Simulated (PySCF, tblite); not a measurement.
# C₃H₈S: changes of charge, electronic excitations, EPR parameters, part 2 of 3

tblite 0.8.0 and PySCF 2.14.0. Atoms count from 0.

## (11) Harmonic vibrations (C₃H₈S+ (doublet), CCC[SH+]): PBE0-D3(BJ)/def2-SVP

What the job is given:

```
{"job": {"xc": "PBE0", "basis": "def2-SVP", "d3": "d3bj", "grid": 2, "kind": "hessian"}, "charge": 1, "multiplicity": 2}
C     -1.563852    -0.055890    -0.117979
C     -0.140056    -0.562678     0.067629
C      0.851118     0.599213    -0.235458
S      2.530739     0.021897    -0.204905
H     -1.759103     0.255184    -1.154109
H     -1.792697     0.782937     0.554710
H     -2.253928    -0.881184     0.118846
H      0.059687    -1.406822    -0.610393
H      0.021174    -0.914527     1.098853
H      0.740416     1.400790     0.517011
H      0.700491     1.015091    -1.243583
H      2.619894    -0.276246     1.123800
```

Standard output:

```text
coarse grid: 9848 points
cycle   1  E = -516.4130791099  dE =  4.490e-01  |g| = 2.382e-01  |ddm| = 2.303e+00
cycle   2  E = -516.3427923632  dE =  7.029e-02  |g| = 3.906e-01  |ddm| = 8.750e-01
cycle   3  E = -516.4484848719  dE = -1.057e-01  |g| = 6.060e-02  |ddm| = 5.795e-01
cycle   4  E = -516.4504897917  dE = -2.005e-03  |g| = 2.534e-02  |ddm| = 9.080e-02
cycle   5  E = -516.4508502997  dE = -3.605e-04  |g| = 9.375e-03  |ddm| = 3.635e-02
cycle   6  E = -516.4509087551  dE = -5.846e-05  |g| = 2.836e-03  |ddm| = 1.502e-02
cycle   7  E = -516.4509166004  dE = -7.845e-06  |g| = 9.480e-04  |ddm| = 6.079e-03
final grid: 88352 points
cycle   8  E = -516.5047734672  dE = -1.213e-05  |g| = 6.389e-03  |ddm| = 1.803e-02
cycle   9  E = -516.5047439726  dE =  2.949e-05  |g| = 9.769e-03  |ddm| = 1.728e-02
cycle  10  E = -516.5047978830  dE = -5.391e-05  |g| = 3.702e-04  |ddm| = 1.055e-02
cycle  11  E = -516.5047979824  dE = -9.940e-08  |g| = 2.235e-04  |ddm| = 6.289e-04
cycle  12  E = -516.5047980283  dE = -4.587e-08  |g| = 9.697e-05  |ddm| = 4.237e-04
cycle  13  E = -516.5047980405  dE = -1.223e-08  |g| = 2.284e-05  |ddm| = 2.988e-04
cycle  14  E = -516.5047980413  dE = -7.987e-10  |g| = 1.188e-05  |ddm| = 7.252e-05
cycle  15  E = -516.5047980415  dE = -1.907e-10  |g| = 3.764e-06  |ddm| = 3.056e-05
cycle  16  E = -516.5047980415  dE = -4.525e-11  |g| = 1.522e-06  |ddm| = 1.575e-05
converged SCF energy = -516.5047980415

mode    cm-1
  1      97.1
  2     162.5
  3     222.2
  4     250.9
  5     334.1
  6     712.6
  7     732.6
  8     793.4
  9     856.0
 10     921.4
 11     976.4
 12    1033.0
 13    1113.2
 14    1188.4
 15    1251.6
 16    1278.9
 17    1303.1
 18    1374.4
 19    1408.5
 20    1430.9
 21    1464.8
 22    1469.2
 23    2632.5
 24    3056.5
 25    3063.5
 26    3085.1
 27    3146.5
 28    3161.3
 29    3166.3
 30    3184.0
ZPE 268.389  H(298)-E 287.072  G(298)-E 190.081 kJ/mol  S 325.31 J/(mol K)
```

It took 4.3 min on 1 thread of Intel Xeon Platinum 8488C, shared host; peak memory 1.7 GiB.

Zero-point energy 268.39 kJ/mol (xTB gave 256.92).

## (12) Single point (C3H8S): wB97X-D3(BJ)/ma-def2-TZVP

Geometry: PBE0-D3(BJ)/def2-SVP, that of another charge or spin state.

The job, as its differences from that of step 11:

```diff
@@ -1,2 +1,2 @@
-{"job": {"xc": "PBE0", "basis": "def2-SVP", "d3": "d3bj", "grid": 2, "kind": "hessian"}, "charge": 1, "multiplicity": 2}
+{"job": {"kind": "sp", "xc": "wB97X", "basis": "ma-def2-TZVP", "d3": "d3bj", "grid": 2}, "charge": 0, "multiplicity": 1}
 C     -1.563852    -0.055890    -0.117979
```

Standard output:

```text
coarse grid: 9848 points
cycle   1  E = -517.4522361271  dE =  2.668e-01  |g| = 2.518e-01  |ddm| = 2.246e+00
cycle   2  E = -517.4701039652  dE = -1.787e-02  |g| = 1.454e-01  |ddm| = 6.200e-01
cycle   3  E = -517.4748958750  dE = -4.792e-03  |g| = 3.380e-02  |ddm| = 2.104e-01
cycle   4  E = -517.4752235102  dE = -3.276e-04  |g| = 1.066e-02  |ddm| = 5.447e-02
cycle   5  E = -517.4752621429  dE = -3.863e-05  |g| = 3.507e-03  |ddm| = 2.083e-02
cycle   6  E = -517.4752666921  dE = -4.549e-06  |g| = 7.751e-04  |ddm| = 1.147e-02
final grid: 88352 points
cycle   7  E = -517.4694406565  dE = -3.556e-05  |g| = 3.129e-03  |ddm| = 3.625e-02
cycle   8  E = -517.4694418903  dE = -1.234e-06  |g| = 2.381e-03  |ddm| = 5.041e-03
cycle   9  E = -517.4694431482  dE = -1.258e-06  |g| = 2.098e-04  |ddm| = 1.831e-03
cycle  10  E = -517.4694431694  dE = -2.126e-08  |g| = 9.835e-05  |ddm| = 6.977e-04
cycle  11  E = -517.4694431724  dE = -2.996e-09  |g| = 2.529e-05  |ddm| = 1.600e-04
converged SCF energy = -517.4694431724
```

It took 7.6 s on 1 thread of Intel Xeon Platinum 8488C, shared host; peak memory 0.68 GiB.

## (13) Single point (C₃H₈S+ (doublet), CCC[SH+]): wB97X-D3(BJ)/ma-def2-TZVP

Geometry: PBE0-D3(BJ)/def2-SVP.

The job, as its differences from that of step 12:

```diff
@@ -1,2 +1,2 @@
-{"job": {"kind": "sp", "xc": "wB97X", "basis": "ma-def2-TZVP", "d3": "d3bj", "grid": 2}, "charge": 0, "multiplicity": 1}
+{"job": {"kind": "sp", "xc": "wB97X", "basis": "ma-def2-TZVP", "d3": "d3bj", "grid": 2}, "charge": 1, "multiplicity": 2}
 C     -1.563852    -0.055890    -0.117979
```

Standard output:

```text
final grid: 88352 points
cycle   1  E = -517.1240896181  dE = -3.860e-02  |g| = 1.562e-01  |ddm| = 5.558e-01
cycle   2  E = -517.1312550575  dE = -7.165e-03  |g| = 9.624e-02  |ddm| = 2.755e-01
cycle   3  E = -517.1343954879  dE = -3.140e-03  |g| = 9.206e-03  |ddm| = 8.569e-02
cycle   4  E = -517.1344841388  dE = -8.865e-05  |g| = 5.180e-03  |ddm| = 1.334e-02
cycle   5  E = -517.1345230915  dE = -3.895e-05  |g| = 1.772e-03  |ddm| = 9.835e-03
cycle   6  E = -517.1345351034  dE = -1.201e-05  |g| = 9.994e-04  |ddm| = 5.594e-03
cycle   7  E = -517.1345376470  dE = -2.544e-06  |g| = 4.877e-04  |ddm| = 2.442e-03
cycle   8  E = -517.1345384843  dE = -8.374e-07  |g| = 1.568e-04  |ddm| = 1.901e-03
cycle   9  E = -517.1345385673  dE = -8.293e-08  |g| = 7.366e-05  |ddm| = 5.250e-04
cycle  10  E = -517.1345385851  dE = -1.787e-08  |g| = 4.601e-05  |ddm| = 1.840e-04
cycle  11  E = -517.1345385951  dE = -1.000e-08  |g| = 2.308e-05  |ddm| = 1.761e-04
cycle  12  E = -517.1345385980  dE = -2.845e-09  |g| = 1.393e-05  |ddm| = 8.915e-05
converged SCF energy = -517.1345385980
```

Run time: 17 s. Hardware: 1 thread of Intel Xeon Platinum 8488C, shared host; peak memory 0.77 GiB.

## (14) Changes of charge: wB97X-D3(BJ)/ma-def2-TZVP

This step combines the energies above: geometries from PBE0-D3(BJ)/def2-SVP, zero-point and thermal terms from PBE0-D3(BJ)/def2-SVP.

What the job is given:

```
{"job": {"kind": "rx", "dirs": [1], "geom": {"xc": "PBE0", "basis": "def2-SVP", "d3": "d3bj", "grid": 1}, "hess": 1, "level": {"xc": "wB97X", "basis": "ma-def2-TZVP", "d3": "d3bj"}}, "charge": 0, "multiplicity": 1}
C     -1.577634    -0.158074    -0.042190
C     -0.108964    -0.538704     0.070061
C      0.821549     0.612797    -0.274781
S      2.590177     0.190888    -0.239598
H     -1.834609     0.151961    -1.067795
H     -1.830114     0.678486     0.629021
H     -2.230245    -1.003701     0.221939
H      0.121406    -1.390452    -0.590697
H      0.111687    -0.883369     1.095331
H      0.637671     1.481767     0.377359
H      0.645133     0.954501    -1.307742
H      2.654109    -0.098920     1.078216
```

Output (the driver's rows laid out field by field):

```text
ionisation and electron attachment, wB97X-D3(BJ)/ma-def2-TZVP // PBE0-D3(BJ)/def2-SVP

row 1
  change                  oxidation
  charge                  1
  multiplicity            2
  vertical_ev             9.2747
  vertical_s2             0.755
  formula                 C3H8S
  smiles                  CCC[SH+]
  kept                    yes
  pieces                  1
  point_group             C1
  adiabatic_electronic_ev 9.1967
  adiabatic_ev            9.1583
  free_energy_ev          9.1324
  s2                      0.755
  bonds_moved             2 3 1.819 1.776; 1 2 1.52 1.557; 3 11 1.351 1.365
  spin_on                 3 S 0.925
  charge_moved            3 S 0.694; 11 H 0.082
  vertical_back_ev        9.1132
  relaxation_parent_ev    0.0835
  relaxation_ion_ev       0.078
  reorganisation_ev       0.1615
```

Wall time 7.8 min (1 thread of Intel Xeon Platinum 8488C, shared host); peak memory 0.77 GiB.

Energy taken up on oxidation, or given off on reduction (eV; adiabatic with zero-point energy):

```
                    change   product  vertical  adiabatic  free energy  reorganisation  ⟨S²⟩
oxidation (multiplicity 2)  CCC[SH+]      9.27       9.16         9.13            0.16  0.76
```

On oxidation to multiplicity 2 charge changes most on S3 (+0.69 e), H11 (+0.08 e); the spin sits on S3 (0.93); the bond C2–S3 goes from 1.819 to 1.776 Å.

## (15) Electronic excitations: TDDFT PBE0/def2-SVPD

The job, as its differences from that of step 14:

```diff
@@ -1,2 +1,2 @@
-{"job": {"kind": "rx", "dirs": [1], "geom": {"xc": "PBE0", "basis": "def2-SVP", "d3": "d3bj", "grid": 1}, "hess": 1, "level": {"xc": "wB97X", "basis": "ma-def2-TZVP", "d3": "d3bj"}}, "charge": 0, "multiplicity": 1}
+{"job": {"kind": "uv", "xc": "PBE0", "basis": "def2-SVPD", "nstates": 6, "ntriplets": 0}, "charge": 0, "multiplicity": 1}
 C     -1.577634    -0.158074    -0.042190
```

With the program's defaults for keys left out, this is: TDDFT PBE0/def2-SVPD, vertical, gas phase, core orbitals frozen in the response.

Standard output:

```text
coarse grid: 9848 points
cycle   1  E = -516.7643546623  dE =  9.456e-02  |g| = 2.804e-01  |ddm| = 3.914e+00
cycle   2  E = -516.7642793130  dE =  7.535e-05  |g| = 2.979e-01  |ddm| = 8.387e-01
cycle   3  E = -516.7886732855  dE = -2.439e-02  |g| = 2.925e-02  |ddm| = 3.711e-01
cycle   4  E = -516.7888540215  dE = -1.807e-04  |g| = 1.597e-02  |ddm| = 7.989e-02
cycle   5  E = -516.7889252818  dE = -7.126e-05  |g| = 3.698e-03  |ddm| = 2.817e-02
cycle   6  E = -516.7889285223  dE = -3.241e-06  |g| = 8.682e-04  |ddm| = 5.994e-03
final grid: 88352 points
cycle   7  E = -516.8420539320  dE = -1.968e-05  |g| = 7.587e-03  |ddm| = 7.588e-02
cycle   8  E = -516.8420442157  dE =  9.716e-06  |g| = 9.605e-03  |ddm| = 2.182e-02
cycle   9  E = -516.8420692781  dE = -2.506e-05  |g| = 5.894e-04  |ddm| = 1.255e-02
cycle  10  E = -516.8420693715  dE = -9.342e-08  |g| = 1.689e-04  |ddm| = 1.265e-03
cycle  11  E = -516.8420693788  dE = -7.231e-09  |g| = 2.983e-05  |ddm| = 2.700e-04
cycle  12  E = -516.8420693790  dE = -2.258e-10  |g| = 9.134e-06  |ddm| = 6.005e-05
converged SCF energy = -516.8420693790

Static polarisability (au): isotropic 61.187, principal 53.184 56.004 74.374

Singlet excitations
state   eV       nm        f      main configurations
  1   5.4771    226.4   0.00719   H->L 0.92
  2   6.1880    200.4   0.03096   H->L+1 0.92
  3   6.9172    179.2   0.01343   H->L+2 0.40, H->L+3 0.39
  4   7.0506    175.8   0.00453   H->L+3 0.58, H->L+2 0.35
  5   7.2326    171.4   0.02766   H->L+4 0.91
  6   7.9209    156.5   0.03222   H->L+5 0.85
```

Run time: 8.9 s. Hardware: 1 thread of Intel Xeon Platinum 8488C, shared host; peak memory 0.63 GiB.

Frontier orbitals and where they lie:

```
orbital     eV                      atoms
 HOMO−3  -9.94  C1 26 %, C0 21 %, C2 14 %
 HOMO−2  -9.54  C1 27 %, C0 17 %, H8 13 %
 HOMO−1  -9.12   S3 51 %, C2 17 %, C1 8 %
   HOMO  -6.81  S3 75 %, C2 10 %, H11 6 %
   LUMO   0.22  S3 44 %, H11 14 %, C2 9 %
 LUMO+1   0.70  S3 56 %, H11 14 %, C2 6 %
 LUMO+2   1.22   S3 28 %, C0 22 %, H6 9 %
```

With each of the 6 states as a Gaussian band of 0.4 eV half-width at 1/e, the curve within the window shown has maxima at 200 nm (ε 1,300), 174 nm (ε 1,700), 158 nm (ε 1,400) L/(mol cm). Beyond the last state computed it falls off for lack of states. The curve at chosen wavelengths:

nm, ε (L/mol/cm) and a bar:
```
      151        746 #############
      155       1270 #######################
      159       1354 #########################
      163       1227 ######################
      167       1344 ########################
      172       1644 ##############################
      176       1606 #############################
      180       1306 ########################
      184        988 ##################
      188        867 ################
      192        980 ##################
      196       1183 #####################
      200       1288 #######################
      205       1162 #####################
      209        926 #################
      213        689 ############
      217        518 #########
      221        419 #######
      225        362 ######
      229        316 #####
      233        264 ####
      238        192 ###
      242        137 ##
      246         90 #
      250         56 
      254         33
```

Ground-state properties from the same run:

```
           property  computed
  dipole moment (D)      1.81
polarisability (Å³)      9.07
 HOMO–LUMO gap (eV)      7.02
      −ε(HOMO) (eV)      6.81
```

## (16) EPR parameters (C3H8S+ (doublet), CCC[SH+]): UKS B3LYP, pcH-1 on C H S

What the job is given:

```
{"job": {"kind": "epr", "basis": "pcH-1"}, "charge": 1, "multiplicity": 2}
C     -1.563852    -0.055890    -0.117979
C     -0.140056    -0.562678     0.067629
C      0.851118     0.599213    -0.235458
S      2.530739     0.021897    -0.204905
H     -1.759103     0.255184    -1.154109
H     -1.792697     0.782937     0.554710
H     -2.253928    -0.881184     0.118846
H      0.059687    -1.406822    -0.610393
H      0.021174    -0.914527     1.098853
H      0.740416     1.400790     0.517011
H      0.700491     1.015091    -1.243583
H      2.619894    -0.276246     1.123800
```

Level: UKS B3LYP, pcH-1 on C H S, non-relativistic, mean-field spin-orbit, GIAO.

Standard output:

```text
UKS, coarse grid
  cycle   1  E = -516.96968931  |g| = 3.05e-01
  cycle   2  E = -516.76946445  |g| = 5.98e-01
  cycle   3  E = -517.01018601  |g| = 9.46e-02
  cycle   4  E = -517.01602747  |g| = 2.53e-02
  cycle   5  E = -517.01632176  |g| = 1.60e-02
  cycle   6  E = -517.01644855  |g| = 4.02e-03
  cycle   7  E = -517.01645769  |g| = 1.38e-03
  cycle   8  E = -517.01645962  |g| = 3.75e-04
UKS, final grid
  cycle   1  E = -517.01648724  |g| = 3.73e-04
  cycle   2  E = -517.01648717  |g| = 5.42e-04
  cycle   3  E = -517.01648733  |g| = 7.17e-05
  cycle   4  E = -517.01648733  |g| = 2.57e-05
E = -517.01648733 Eh   <S^2> = 0.7533 (exact 0.7500)
g shifts (ppm)      1          2          3
  rmc          -237       -237       -237
  gc             -4         50         57
  oz_so         264      11536      30128
  total          23      11349      29948
hyperfine (MHz)  atom isotope    a_iso     a_fc   dipolar eigenvalues
    0   13C       1.55       1.57     -4.43     -4.28      8.71
    1   13C      18.86      18.80    -10.30    -10.19     20.49
    2   13C     -12.19     -12.76     -8.28     -7.21     15.50
    3   33S      32.23      31.59    -87.70    -83.37    171.06
    4    1H      -0.99      -0.98     -2.80     -0.73      3.52
    5    1H      -2.10      -2.10     -2.95      0.31      2.64
    6    1H      39.25      39.26     -2.98     -0.90      3.88
    7    1H      -5.87      -5.86     -6.78     -0.07      6.84
    8    1H      -5.35      -5.37     -5.69     -0.85      6.54
    9    1H      87.44      87.41     -5.97     -2.98      8.96
   10    1H      -2.21      -2.34     -4.05     -2.39      6.44
   11    1H     -40.76     -41.05    -19.41     -1.27     20.68
```

It took 23 s on 1 thread of Intel Xeon Platinum 8488C, shared host; peak memory 0.64 GiB.

Principal g values 2.00234, 2.01367, 2.03227; g(iso) = 2.01609, against 2.00232 for a free electron.

Hyperfine couplings; where a row names several nuclei, a(iso) is their mean (it holds for fast rotation or exchange) and the dipolar term the largest among them:

```
    nuclei  isotope  a(iso) (MHz)  a(iso) (G, at g = 2.0023)  largest dipolar term (MHz)
   H9, H10       1H          42.6                       15.2                         9.0
       H11       1H         -40.8                      -14.5                        20.7
        S3      33S          32.2                       11.5                       171.1
        C1      13C          18.9                        6.7                        20.5
        C2      13C         -12.2                       -4.4                        15.5
H4, H5, H6       1H          12.1                        4.3                         3.9
    H7, H8       1H          -5.6                       -2.0                         6.8
        C0      13C           1.5                        0.6                         8.7
```

Mulliken spin populations:

```
atom  value (e)
  C0       0.03
  C1       0.07
  C2      -0.01
  S3       0.89
  H4       0.00
  H5       0.00
  H6       0.01
  H7       0.00
  H8       0.00
  H9       0.03
 H10       0.00
 H11      -0.02
```

In first order the couplings over 0.8 MHz of 1H give 72 distinct lines over 61.8 G, if the averaged nuclei exchange fast.

## (17) Spectra of the species

What the job is given:

```
{"job": {"kind": "rx", "dirs": [1], "geom": {"xc": "PBE0", "basis": "def2-SVP", "d3": "d3bj", "grid": 1}, "hess": 1, "level": {"xc": "wB97X", "basis": "ma-def2-TZVP", "d3": "d3bj"}, "spectra": true}, "charge": 0, "multiplicity": 1}
C     -1.577634    -0.158074    -0.042190
C     -0.108964    -0.538704     0.070061
C      0.821549     0.612797    -0.274781
S      2.590177     0.190888    -0.239598
H     -1.834609     0.151961    -1.067795
H     -1.830114     0.678486     0.629021
H     -2.230245    -1.003701     0.221939
H      0.121406    -1.390452    -0.590697
H      0.111687    -0.883369     1.095331
H      0.637671     1.481767     0.377359
H      0.645133     0.954501    -1.307742
H      2.654109    -0.098920     1.078216
```

Standard output:

```text
uv CCCS +0: TDDFT PBE0/def2-SVPD, vertical, gas phase, core orbitals frozen in the response
epr CCC[SH+] +1: UKS B3LYP, pcH-1 on C H S, non-relativistic, mean-field spin-orbit, GIAO
```

It took 32 s on 1 thread of Intel Xeon Platinum 8488C, shared host; peak memory 0.64 GiB.

This step only lists the spectra that were run on the species above.

## (18) Single point (C₃H₈S): wB97X-D3(BJ)/def2-SVP

Geometry: PBE0-D3(BJ)/def2-SVP.

The job, as its differences from that of step 17:

```diff
@@ -1,2 +1,2 @@
-{"job": {"kind": "rx", "dirs": [1], "geom": {"xc": "PBE0", "basis": "def2-SVP", "d3": "d3bj", "grid": 1}, "hess": 1, "level": {"xc": "wB97X", "basis": "ma-def2-TZVP", "d3": "d3bj"}, "spectra": true}, "charge": 0, "multiplicity": 1}
+{"job": {"kind": "sp", "xc": "wB97X", "basis": "def2-SVP", "d3": "d3bj", "grid": 2}, "charge": 0, "multiplicity": 1}
 C     -1.577634    -0.158074    -0.042190
```

Standard output:

```text
coarse grid: 9848 points
cycle   1  E = -517.1309533254  dE =  2.406e-01  |g| = 2.407e-01  |ddm| = 3.181e+00
cycle   2  E = -517.1478887330  dE = -1.694e-02  |g| = 1.378e-01  |ddm| = 5.176e-01
cycle   3  E = -517.1525817039  dE = -4.693e-03  |g| = 3.064e-02  |ddm| = 1.894e-01
cycle   4  E = -517.1528730918  dE = -2.914e-04  |g| = 1.023e-02  |ddm| = 4.586e-02
cycle   5  E = -517.1529062593  dE = -3.317e-05  |g| = 1.690e-03  |ddm| = 1.787e-02
cycle   6  E = -517.1529077648  dE = -1.505e-06  |g| = 5.304e-04  |ddm| = 5.716e-03
final grid: 88352 points
cycle   7  E = -517.2054123262  dE = -1.179e-05  |g| = 2.345e-03  |ddm| = 1.305e-02
cycle   8  E = -517.2054130565  dE = -7.303e-07  |g| = 1.802e-03  |ddm| = 4.443e-03
cycle   9  E = -517.2054138847  dE = -8.282e-07  |g| = 1.260e-04  |ddm| = 1.925e-03
cycle  10  E = -517.2054138913  dE = -6.535e-09  |g| = 6.719e-05  |ddm| = 3.752e-04
converged SCF energy = -517.2054138913
```

Wall time 2.4 s (1 thread of Intel Xeon Platinum 8488C, shared host); peak memory 0.54 GiB.

Energy -517.205414 Eh. This run belongs to a set with a faulty input, which the set's summary names.

## (19) Single point (C₃H₈S+ (quartet)): wB97X-D3(BJ)/def2-SVP

Geometry: PBE0-D3(BJ)/def2-SVP, that of another charge or spin state.

The job, as its differences from that of step 18:

```diff
@@ -1,2 +1,2 @@
-{"job": {"kind": "sp", "xc": "wB97X", "basis": "def2-SVP", "d3": "d3bj", "grid": 2}, "charge": 0, "multiplicity": 1}
+{"job": {"kind": "sp", "xc": "wB97X", "basis": "def2-SVP", "d3": "d3bj", "grid": 2}, "charge": 1, "multiplicity": 4}
 C     -1.577634    -0.158074    -0.042190
```

Standard output:

```text
coarse grid: 9848 points
cycle   1  E = -516.4364979897  dE =  9.351e-01  |g| = 2.664e-01  |ddm| = 4.448e+00
cycle   2  E = -516.4786335021  dE = -4.214e-02  |g| = 2.200e-01  |ddm| = 1.347e+00
cycle   3  E = -516.5055649906  dE = -2.693e-02  |g| = 4.018e-02  |ddm| = 4.369e-01
cycle   4  E = -516.5099691350  dE = -4.404e-03  |g| = 2.436e-02  |ddm| = 3.507e-01
cycle   5  E = -516.5120729325  dE = -2.104e-03  |g| = 1.525e-02  |ddm| = 2.557e-01
cycle   6  E = -516.5143289319  dE = -2.256e-03  |g| = 1.486e-02  |ddm| = 2.634e-01
cycle   7  E = -516.5153695143  dE = -1.041e-03  |g| = 1.371e-02  |ddm| = 9.707e-02
cycle   8  E = -516.5179102312  dE = -2.541e-03  |g| = 1.193e-02  |ddm| = 2.008e-01
cycle   9  E = -516.5212264797  dE = -3.316e-03  |g| = 1.445e-02  |ddm| = 3.545e-01
cycle  10  E = -516.5211704552  dE =  5.602e-05  |g| = 6.515e-03  |ddm| = 6.342e-02
cycle  11  E = -516.5219408501  dE = -7.704e-04  |g| = 5.465e-03  |ddm| = 1.002e-01
cycle  12  E = -516.5222555693  dE = -3.147e-04  |g| = 7.473e-03  |ddm| = 9.957e-02
cycle  13  E = -516.5223050118  dE = -4.944e-05  |g| = 1.331e-03  |ddm| = 2.657e-02
cycle  14  E = -516.5223305558  dE = -2.554e-05  |g| = 1.345e-03  |ddm| = 2.741e-02
cycle  15  E = -516.5223348334  dE = -4.278e-06  |g| = 3.850e-04  |ddm| = 6.363e-03
final grid: 88352 points
cycle  16  E = -516.5750672588  dE = -1.132e-05  |g| = 1.424e-03  |ddm| = 1.023e-02
cycle  17  E = -516.5750680590  dE = -8.002e-07  |g| = 1.262e-03  |ddm| = 3.406e-03
cycle  18  E = -516.5750690464  dE = -9.874e-07  |g| = 2.441e-04  |ddm| = 1.409e-03
cycle  19  E = -516.5750693946  dE = -3.482e-07  |g| = 1.931e-04  |ddm| = 1.334e-03
cycle  20  E = -516.5750696881  dE = -2.935e-07  |g| = 1.496e-04  |ddm| = 1.563e-03
cycle  21  E = -516.5750700692  dE = -3.811e-07  |g| = 8.693e-05  |ddm| = 3.328e-03
cycle  22  E = -516.5750701812  dE = -1.120e-07  |g| = 4.880e-05  |ddm| = 2.235e-03
cycle  23  E = -516.5750702158  dE = -3.459e-08  |g| = 3.560e-05  |ddm| = 1.524e-03
cycle  24  E = -516.5750702260  dE = -1.018e-08  |g| = 2.406e-05  |ddm| = 7.421e-04
cycle  25  E = -516.5750702336  dE = -7.670e-09  |g| = 1.707e-05  |ddm| = 7.777e-04
converged SCF energy = -516.5750702336
```

Run time: 7.3 s. Hardware: 1 thread of Intel Xeon Platinum 8488C, shared host; peak memory 0.54 GiB.

Energy -516.575070 Eh. This run belongs to a set with a faulty input, which the set's summary names.

(Continued in part 3 of 3.)
